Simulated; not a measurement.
System: chalcopyrite CdSnP2. Method: r²SCAN+rVV10 (plane waves, PAW).

Settings: plane-wave cutoff 560 eV, 8×8×8 k mesh, Fermi–Dirac smearing 0.01 eV, scalar-relativistic PAW data made under PBE.

Equation-of-state points:

```csv
V (Å³/atom),E − E_lowest (meV/atom),P (GPa)
24.216,9.06,3.00
24.721,2.15,1.41
25.225,0.00,-0.02
25.730,2.10,-1.29
26.234,7.99,-2.43
```

Task: What bulk modulus B0 and pressure derivative B′ does a third-order Birch–Murnaghan fit give?

Result: V0 = 25.219 Å³/atom, B0 = 67.5 GPa, B′ = 4.6 (fit to the energies at full precision).

Shape and atoms are relaxed at each volume.

Note: the relaxation could not lower the start's symmetry, so the cell can be a saddle point above a distorted one.

Spin–orbit coupling is not included.

Static lattice: no zero-point or thermal effects.

The program is an electronic-structure code.
